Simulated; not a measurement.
Geometry (Å), basis aug-cc-pVDZ:
```xyz
2

N      0.00000     0.00000    -0.55207
N      0.00000     0.00000     0.55207
```

Output of a run of the program:

```
Functional definition: HF
integrals: 0.02 GiB planned
462 factors; integrals over basis functions are off by at most 6.1e-4 eV
mean field: 0.07 GiB planned
mean field evaluation 1: about -2948.7421 eV, gradient 1.0e1 eV
mean field evaluation 2: about -2948.7488 eV, gradient 9.9e0 eV
mean field evaluation 4: about -2949.2637 eV, gradient 8.4e-1 eV
mean field evaluation 8: about -2949.2689 eV, gradient 9.0e-5 eV
mean field evaluation 16: about -2949.2689 eV, gradient 5.4e-6 eV
mean field evaluation 32: about -2949.7914 eV, gradient 7.1e-2 eV
mean field evaluation 64: about -2949.6906 eV, gradient 2.3e-6 eV
mean field evaluation 96: about -2949.6967 eV, gradient 9.9e-1 eV
mean field evaluation 128: about -2949.6899 eV, gradient 1.9e-1 eV
mean field evaluation 160: about -2949.6917 eV, gradient 6.9e-2 eV
mean field evaluation 192: about -2949.2689 eV, gradient 4.7e-3 eV
mean field -2949.79061731 eV, -108.4028057464 hartree, gradient 2.7e-6 eV, S^2 0.816572; 15 other end points of the search recorded, 0 dependent functions left out
determinant -2949.79061731 eV, -108.4028057464 hartree, with singles and doubles -2957.47861761 eV, -108.6853345462 hartree
determinant -2949.77793557 eV, -108.4023397010 hartree, with singles and doubles -2958.07652948 eV, -108.7073074021 hartree
determinant -2949.69063557 eV, -108.3991314852 hartree, with singles and doubles -2957.01861728 eV, -108.6684298460 hartree
determinant -2949.59162712 eV, -108.3954929917 hartree, with singles and doubles -2958.07619619 eV, -108.7072951540 hartree
determinant -2949.26893298 eV, -108.3836342006 hartree, with singles and doubles -2958.23507564 eV, -108.7131338660 hartree
determinant -2949.79061731 eV, -108.4028057464 hartree, with singles and doubles -2957.47384179 eV, -108.6851590381 hartree
determinant -2949.77793557 eV, -108.4023397010 hartree, with singles and doubles -2958.09737673 eV, -108.7080735243 hartree
determinant -2949.69063557 eV, -108.3991314852 hartree, with singles and doubles -2957.01846203 eV, -108.6684241403 hartree
determinant -2949.59162712 eV, -108.3954929917 hartree, with singles and doubles -2958.08600222 eV, -108.7076555188 hartree
determinant -2949.26893298 eV, -108.3836342006 hartree, with singles and doubles -2958.23212740 eV, -108.7130255203 hartree
determinant -2949.79061731 eV, -108.4028057464 hartree, with singles and doubles -2957.00633323 eV, -108.6679784152 hartree
determinant -2949.77793557 eV, -108.4023397010 hartree, with singles and doubles -2958.19973609 eV, -108.7118351614 hartree
determinant -2949.59162712 eV, -108.3954929917 hartree, with singles and doubles -2958.22564055 eV, -108.7127871327 hartree
determinant -2949.26893298 eV, -108.3836342006 hartree, with singles and doubles -2958.23286777 eV, -108.7130527282 hartree
2 core orbitals not correlated
reference -2949.26893298 eV, -108.3836342006 hartree; 5, 4 occupied and 39, 40 virtual orbitals, 462 factors
densities: 0.15 GiB planned
second order -9.16181235 eV of doubles, -0.00000000 eV of singles
coupled cluster: 0.12 GiB planned
cycle   1  -8.25844813 eV  change    8.9e-1 eV  update   1.2e-1
cycle   2  -8.81553329 eV  change   -5.6e-1 eV  update   4.2e-2
cycle   3  -8.94450312 eV  change   -1.3e-1 eV  update   1.8e-2
cycle   4  -8.96612099 eV  change   -2.2e-2 eV  update   5.1e-3
cycle   5  -8.96319442 eV  change    2.9e-3 eV  update   1.3e-3
cycle   6  -8.96368893 eV  change   -4.9e-4 eV  update   3.3e-4
cycle   7  -8.96408315 eV  change   -3.9e-4 eV  update   1.1e-4
cycle   8  -8.96390621 eV  change    1.8e-4 eV  update   4.5e-5
cycle   9  -8.96392348 eV  change   -1.7e-5 eV  update   1.7e-5
cycle  10  -8.96393574 eV  change   -1.2e-5 eV  update   5.5e-6
cycle  11  -8.96393442 eV  change    1.3e-6 eV  update   1.9e-6
cycle  12  -8.96393568 eV  change   -1.3e-6 eV  update   6.4e-7
coupled cluster: 0.12 GiB planned
perturbative correction -0.48145606 eV, -0.0176931839 hartree
WARN: the results are in doubt because among natural orbitals full CI differs from the method by -0.105 eV
the calculation of the forces begins
Total energy: -2958.71432471 eV, -108.7307459447 hartree
Atom 0 at    -0.000000    -0.000000    -0.552070 Å, force     0.000000    -0.000000    -4.777728 eV/Å
Atom 1 at     0.000000     0.000000     0.552070 Å, force    -0.000000    -0.000000     4.777728 eV/Å
Dipole moment:     0.000000     0.000000     0.000000 e Å
In doubt: among natural orbitals full CI differs from the method by -0.105 eV
```

Question: Write an input that produces this run.

Answer: One answer among several that fit: 
Input:
```yaml
crystal:
  periodic: [false, false, false]
  atoms:
    - {symbol: N, position_ang: [-0.00000000, -0.00000000, -0.55206952]}
    - {symbol: N, position_ang: [0.00000000, 0.00000000, 0.55206952]}
basis:
  gaussian:
    orbitals: aug-cc-pVDZ
total_charge: 1
magnetization: {spin_polarized: true, initial_magnetization: 1}
correlation: {method: ccsd_t, electrons: outside_noble_gas}
output: {forces: true}
```
